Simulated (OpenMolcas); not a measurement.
# C4H9Cl (2-chlorobutane): HF/def2-SVPD (Cholesky decomposition)

What is the energy change on altering one bond length of C4H9Cl (2-chlorobutane) at HF/def2-SVPD (Cholesky decomposition)? 

Program for the calculation: OpenMolcas 26.06.

## (1) The system as given

C4H9Cl has 14 atoms, charge 0, and is taken as a singlet. As SMILES, `CCC(C)Cl`. Geometry: relaxed at GFN2-xTB.

Bond lengths: C1–C2 1.523 Å, C2–C3 1.523 Å, C3–C4 1.518 Å, C3–Cl5 1.799 Å, C1–H6 1.087 Å, C1–H7 1.087 Å, C1–H8 1.088 Å, C2–H9 1.093 Å, C2–H10 1.092 Å, C3–H11 1.094 Å, C4–H12 1.088 Å, C4–H13 1.088 Å, C4–H14 1.087 Å. Some angles: C1–C2–C3 112.8°, C2–C3–C4 112.7°, C2–C3–Cl5 109.3°, C4–C3–Cl5 108.4°, C1–C2–H9 109.5°, C1–C2–H10 109.7°, C3–C2–H9 107.7°, C3–C2–H10 109.1°, C2–C1–H6 110.3°, C2–C1–H7 110.4°.

## (2) The energy at HF/def2-SVPD (Cholesky decomposition)

coord.xyz

```xyz
14

C     -0.902700     1.686170     0.349510
C      0.166150     0.606600     0.461880
C     -0.128070    -0.607190    -0.410340
C      0.874490    -1.729660    -0.208510
Cl    -0.094330    -0.119140    -2.141130
H     -0.652120     2.532030     0.984580
H     -0.981940     2.036510    -0.676260
H     -1.872040     1.298560     0.656850
H      0.231020     0.264090     1.497750
H      1.137660     1.019330     0.182500
H     -1.146150    -0.964380    -0.231920
H      0.827540    -2.082840     0.819770
H      1.883180    -1.377410    -0.412030
H      0.657300    -2.562680    -0.872650
```

job.inp

```
&GATEWAY
  BasLib=$CurrDir
  Coord=coord.xyz
  Basis=def2-SVPD
  Group=NoSym

&SEWARD
  Medium

&SCF
  PrOrbitals=0
```

The basis set def2-SVPD is read from a file made from the Basis Set Exchange's data (not shown).

The run is started by

```console
export MOLCAS_MEM=1860
pymolcas job.inp > job.log
```

What it wrote:

```text
--- Start Module: gateway ---

                                              &GATEWAY

                       available to each process: 1.9 GB of memory, 1 thread

 Basis Set     1 Label: C.DEF2-SVPD
 Basis set is read from library:.
 basistype.tbl is not found

 Basis Set     2 Label: CL.DEF2-SVPD
 Basis set is read from library:.
 basistype.tbl is not found

 Basis Set     3 Label: H.DEF2-SVPD
 Basis set is read from library:.
 basistype.tbl is not found

++    Symmetry information:
      ---------------------

                    Character Table for C1

                             E
                    a        1  x, y, xy, Rz, z, xz, Ry, yz, Rx, I
--

++    Basis set information:
      ----------------------

      Basis set label: C.DEF2-SVPD.........

      Electronic valence basis set:
      ------------------
      Associated Effective Charge   6.000000 au
      Associated Actual Charge      6.000000 au
      Nuclear Model: Point charge

      Shell  nPrim  nBasis  Cartesian Spherical Contaminant
         s       8       4        X
         p       4       2        X
         d       2       2                 X

      Basis set label: CL.DEF2-SVPD.........

      Electronic valence basis set:
      ------------------
      Associated Effective Charge  17.000000 au
      Associated Actual Charge     17.000000 au
      Nuclear Model: Point charge

      Shell  nPrim  nBasis  Cartesian Spherical Contaminant
         s      11       5        X
         p       8       4        X
         d       2       2                 X

      Basis set label: H.DEF2-SVPD.........

      Electronic valence basis set:
      ------------------
      Associated Effective Charge   1.000000 au
      Associated Actual Charge      1.000000 au
      Nuclear Model: Point charge

      Shell  nPrim  nBasis  Cartesian Spherical Contaminant
         s       4       2        X
         p       2       2        X
--

[... 157 lines left out ...]
      Nuclear repulsion energy =  235.44853620
[... 43 lines left out ...]
++ Convergence information
                                   SCF        iterations: Energy and convergence statistics
[... 15 lines left out ...]
       Convergence after  11 Iterations
[... 3 lines left out ...]
 *                                             SCF/KS-DFT Program, Final results                                             *
 *                                                       Final Results                                                       *
[... 2 lines left out ...]
::    Total SCF energy                               -615.9768805012
      One-electron energy                           -1312.7490390146
      Two-electron energy                             461.3236223150
      Nuclear repulsion energy                        235.4485361985
      Kinetic energy (interpolated)                   614.9044099668
      Virial theorem                                    1.0017441256
      Total spin, S(S+1)                                0.0000000000
      Total spin, S                                     0.0000000000
      Max non-diagonal density matrix element           0.0000003598
      Max non-diagonal Fock matrix element              0.0000000082

      No orbitals printed

++    Molecular charges:
      ------------------

      Mulliken charges per centre
      ---------------------------

                C1      C2      C3      C4      CL5     H6      H7      H8      H9      H10     H11     H12
      Total    5.5841  6.3060  6.6174  5.4655 17.4960  0.9487  0.9549  0.9715  0.9774  0.9889  0.8753  0.8854

      N-E      0.4159 -0.3060 -0.6174  0.5345 -0.4960  0.0513  0.0451  0.0285  0.0226  0.0111  0.1247  0.1146

                H13     H14
      Total    0.9721  0.9569

      N-E      0.0279  0.0431

      Total electronic charge=   50.000000

      Total            charge=   -0.000000
--

++    Molecular properties:
      ---------------------

      Charge (e):
                      =   -0.0000
      Dipole Moment (debye):
      Origin of the operator (angstrom)=   -0.0336   -0.0492   -0.7670
                   X=  8.1432E-02               Y= -5.0830E-01               Z=  2.2980E+00           Total=  2.3549E+00
      Quadrupole Moment (debye*angstrom):
      Origin of the operator (angstrom)=   -0.0336   -0.0492   -0.7670
                  XX= -4.0150E+01              XY=  3.2766E-01              XZ= -2.2361E-01              YY= -3.9358E+01
                  YZ= -6.2131E-01              ZZ= -4.1611E+01
      In traceless form (debye*angstrom)
                  XX=  3.3404E-01              XY=  4.9149E-01              XZ= -3.3541E-01              YY=  1.5224E+00
                  YZ= -9.3197E-01              ZZ= -1.8564E+00
--

--- Stop Module: scf /rc=_RC_ALL_IS_WELL_ ---
--- Module scf spent 14 seconds ---

.##################.
.# Happy landing! #.
.##################.

    Timing: Wall=37.72 User=36.92 System=0.76
```

Wall time 38 s (1 thread of Arm Neoverse V2, shared host); peak memory 0.18 GiB.

## (3) The distorted shape, same level

coord.xyz

```xyz
14

C     -0.832277     2.215927    -1.192873
C      0.236573     1.136357    -1.080503
C     -0.057647    -0.077433    -1.952723
C      0.944913    -1.199903    -1.750893
Cl    -0.023907     0.410617    -3.683513
H     -0.581697     3.061787    -0.557803
H     -0.911517     2.566267    -2.218643
H     -1.801617     1.828317    -0.885533
H      0.301443     0.793847    -0.044633
H      1.208083     1.549087    -1.359883
H     -1.075727    -0.434623    -1.774303
H      0.827540    -2.082840     0.819770
H      1.953603    -0.847653    -1.954413
H      0.727723    -2.032923    -2.415033
```

job.input

```
>>> EXPORT MOLCAS_PRINT=2
&GATEWAY
BasLib=$CurrDir
Coord=coord.xyz
Basis=def2-SVPD
Group=NoSym
&SEWARD
Medium
&SCF
PrOrbitals=0
```

The basis set def2-SVPD is read from a file made from the Basis Set Exchange's data (not shown).

The run is started by

```console
export MOLCAS_MEM=1860
pymolcas job.input > job.log
```

What it wrote:

```text
--- Start Module: gateway ---

                                              &GATEWAY

                       available to each process: 1.9 GB of memory, 1 thread

 Basis Set     1 Label: C.DEF2-SVPD
 Basis set is read from library:.
 basistype.tbl is not found

 Basis Set     2 Label: CL.DEF2-SVPD
 Basis set is read from library:.
 basistype.tbl is not found

 Basis Set     3 Label: H.DEF2-SVPD
 Basis set is read from library:.
 basistype.tbl is not found

++    Symmetry information:
      ---------------------

                    Character Table for C1

                             E
                    a        1  x, y, xy, Rz, z, xz, Ry, yz, Rx, I
--

++    Basis set information:
      ----------------------

      Basis set label: C.DEF2-SVPD.........

      Electronic valence basis set:
      ------------------
      Associated Effective Charge   6.000000 au
      Associated Actual Charge      6.000000 au
      Nuclear Model: Point charge

      Shell  nPrim  nBasis  Cartesian Spherical Contaminant
         s       8       4        X
         p       4       2        X
         d       2       2                 X

      Basis set label: CL.DEF2-SVPD.........

      Electronic valence basis set:
      ------------------
      Associated Effective Charge  17.000000 au
      Associated Actual Charge     17.000000 au
      Nuclear Model: Point charge

      Shell  nPrim  nBasis  Cartesian Spherical Contaminant
         s      11       5        X
         p       8       4        X
         d       2       2                 X

      Basis set label: H.DEF2-SVPD.........

      Electronic valence basis set:
      ------------------
      Associated Effective Charge   1.000000 au
      Associated Actual Charge      1.000000 au
      Nuclear Model: Point charge

      Shell  nPrim  nBasis  Cartesian Spherical Contaminant
         s       4       2        X
         p       2       2        X
--

[... 154 lines left out ...]
      Nuclear repulsion energy =  231.49653555
[... 43 lines left out ...]
++ Convergence information
                                   SCF        iterations: Energy and convergence statistics
[... 17 lines left out ...]
       Convergence after  13 Iterations
[... 3 lines left out ...]
 *                                             SCF/KS-DFT Program, Final results                                             *
 *                                                       Final Results                                                       *
[... 2 lines left out ...]
::    Total SCF energy                               -615.7394865740
      One-electron energy                           -1303.5862972699
      Two-electron energy                             456.3502751492
      Nuclear repulsion energy                        231.4965355467
      Kinetic energy (interpolated)                   614.3902770151
      Virial theorem                                    1.0021960139
      Total spin, S(S+1)                                0.0000000000
      Total spin, S                                     0.0000000000
      Max non-diagonal density matrix element           0.0000070054
      Max non-diagonal Fock matrix element              0.0000009498

      No orbitals printed

++    Molecular charges:
      ------------------

      Mulliken charges per centre
      ---------------------------

                C1      C2      C3      C4      CL5     H6      H7      H8      H9      H10     H11     H12
      Total    5.6050  6.2909  6.5559  5.4446 17.4468  0.9477  0.9649  0.9639  0.9367  0.9774  0.8386  1.0768

      N-E      0.3950 -0.2909 -0.5559  0.5554 -0.4468  0.0523  0.0351  0.0361  0.0633  0.0226  0.1614 -0.0768

                H13     H14
      Total    0.9832  0.9676

      N-E      0.0168  0.0324

      Total electronic charge=   50.000000

      Total            charge=   -0.000000
--

++    Molecular properties:
      ---------------------

      Charge (e):
                      =   -0.0000
      Dipole Moment (debye):
      Origin of the operator (angstrom)=    0.0360    0.4747   -2.2925
                   X= -1.5433E-01               Y=  1.0600E+00               Z= -8.3654E-01           Total=  1.3591E+00
      Quadrupole Moment (debye*angstrom):
      Origin of the operator (angstrom)=    0.0360    0.4747   -2.2925
                  XX= -4.0674E+01              XY=  1.1722E+00              XZ= -2.6694E+00              YY= -4.4602E+01
                  YZ=  6.7822E+00              ZZ= -4.9009E+01
      In traceless form (debye*angstrom)
                  XX=  6.1311E+00              XY=  1.7584E+00              XZ= -4.0041E+00              YY=  2.3972E-01
                  YZ=  1.0173E+01              ZZ= -6.3709E+00
--

--- Stop Module: scf /rc=_RC_ALL_IS_WELL_ ---
--- Module scf spent 17 seconds ---

.##################.
.# Happy landing! #.
.##################.

    Timing: Wall=40.57 User=39.69 System=0.84
```

Run time: 41 s. Hardware: 1 thread of Arm Neoverse V2, shared host; peak memory 0.18 GiB.

## (4) Results

Level: HF/def2-SVPD (Cholesky decomposition).

| quantity | value |
| --- | --- |
| first shape: total energy | -615.97688 Eh |
| first shape: dipole moment | 2.35 D |
| first shape: HOMO energy | -11.61 eV |
| first shape: LUMO energy | 2.70 eV |
| first shape: HOMO–LUMO gap | 14.31 eV |
| distorted shape: total energy | -615.73949 Eh |
| distorted shape: dipole moment | 1.36 D |
| distorted shape: HOMO energy | -8.55 eV |
| distorted shape: LUMO energy | -0.72 eV |
| distorted shape: HOMO–LUMO gap | 7.82 eV |
| energy change with the C4–H12 bond stretched from 1.088 to 2.721 Å | 6.460 eV |

What this shows: One bond (distorted shape) is far stretched, which a spin-restricted single reference describes badly; a broken-symmetry solution may lie lower. With the C4–H12 bond stretched from 1.088 to 2.721 Å the energy rises by 6.46 eV (149 kcal/mol). The first shape isn't relaxed at this level, so the change isn't measured from a minimum. A restricted reference can't describe the breaking bond well at this length.
